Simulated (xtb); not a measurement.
The xtb input:
```
$ xtb mol.xyz --gfn 0 --chrg 3 --uhf 1 --json

# file mol.xyz
2

N     -0.00000000    -0.00000000    -0.53416778
N      0.00000000     0.00000000     0.53416778
```

Question: What total energy does GFN0-xTB in xtb give?

Answer: 1.5545 Eh. This positive value is no physical guide to the energy of N2 with charge +3: so highly charged a small ion lies far outside the domain of GFN0-xTB, and the model's electrostatic term (6.12 Eh) outweighs its H0 energy (-4.67 Eh).
